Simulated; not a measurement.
# OF+ (singlet): from Hartree-Fock to the top rungs at distance O1–F2 = 1.941 Å, 6-31G

The task here is to estimate one member of a computed series from the others.

Computed with an electronic-structure code, Gaussian basis. Level: 6-31G, core rule «outside noble gas», up to 2 orbitals frozen.

The runs, in order: UHF; CCSD(T) on RHF; CCSD(T) on UHF; BCCD(T) on RHF; CISD; CCSDT(Q) on UHF; CISDTQ; CCSDTQ on UHF; CASSCF and MRCISD+Q, 2 electrons in 2 orbitals; CASSCF and NEVPT2, 2 electrons in 2 orbitals; CASSCF and MRCISD+Q, 12 electrons in 8 orbitals; CASSCF and NEVPT2, 12 electrons in 8 orbitals; Full CI.

34 further runs of the same task are left out: 6 for a known fault of the program, 25 that didn't finish, 3 set aside as unsound or not needed. Runs told in other sessions of the task aren't counted.

**The system**

The geometry derives from a PBE0/def2-TZVP stationary point (not a proven minimum). One bond is set to the value named and the two fragments are kept rigid.

2 atoms, charge 1, spin multiplicity 1.

Atoms are counted from 1 here; the program's logs count them from 0.

No contacts short enough for the rule that draws bonds.

Set-up of the first run:

in.yaml

```yaml
crystal:
  periodic: [false, false, false]
  atoms:
    - {symbol: O, position_ang: [0.000000, 0.000000, 0.000000]}
    - {symbol: F, position_ang: [0.000000, 0.000000, 1.941000]}
basis:
  gaussian: {orbitals: 6-31G}
total_charge: 1
magnetization: {spin_polarized: true, initial_magnetization: 0}
hamiltonian: {xc: hf}
output: {orbitals: {seedname: orbitals}}
```

The run is started by

```sh
$ dft run in.yaml --threads 1 --pin off --events-out ev --progress --plain --max-ram 2393MiB
```

Among the steps run: UHF; CCSD(T) on RHF; CCSD(T) on UHF; BCCD(T) on RHF; CISD; CCSDT(Q) on UHF; CISDTQ; CCSDTQ on UHF; CASSCF and MRCISD+Q, 2 electrons in 2 orbitals; CASSCF and NEVPT2, 2 electrons in 2 orbitals; CASSCF and MRCISD+Q, 12 electrons in 8 orbitals; CASSCF and NEVPT2, 12 electrons in 8 orbitals; Full CI.

One table of the session follows, with a row left open; its other results are not shown here.

It belongs to the step «Misses and costs». 

| method | from FCI (meV) |
| --- | --- |
| RHF | +9497.5 |
| RMP2 | +3611.9 |
| CISD | +2677.4 |
| RCCSD | +2386.7 |
| RCCSD(T) | +1089.0 |
| BCCD(T) | ? |
| CISDTQ | +214.7 |
| CASSCF pair | +5420.4 |
| NEVPT2 pair | +1447.7 |
| MRCISD pair | +804.4 |
| MRCISD+Q pair | +175.7 |
| FCI | 0 |

**Question.** Estimate the row for BCCD(T).

**Answer.** from FCI (meV): -720.8. In the column «from FCI (meV)» it is the lowest.

Left out of the table: CASSCF valence, NEVPT2 valence, MRCISD valence, MRCISD+Q valence (the active space lost an orbital or holds another state than full CI finds).

Caveats from the session: Left out of the table: UHF, UMP2, UCCSD, UCCSD(T), UCCSDT, UCCSDT(Q), UCCSDTQ (another determinant or state than the rows shown). The program flags RCCSD(T), BCCD(T) as in doubt, so read those rows with care; the flags are large difference, large orbital response. BCCD(T) falls below full CI, which methods that aren't variational can do. Warnings in the runs' records: large orbital response.

Time and hardware: 13 timed runs behind this (inputs of 2 atoms) took 0.36 s to 5.9 min of wall time each (median 1.1 s), on one thread of Arm Neoverse V1. For example: BCCD(T)/6-31G, 1.2 s; CCSD(T)/6-31G (2 runs), 1.1 to 9.5 s each; CCSDT(Q)/6-31G, 20 s; CCSDTQ/6-31G, 4 min. This isn't a like-for-like benchmark. The hosts were shared, so the times are rough. The program was a development build.
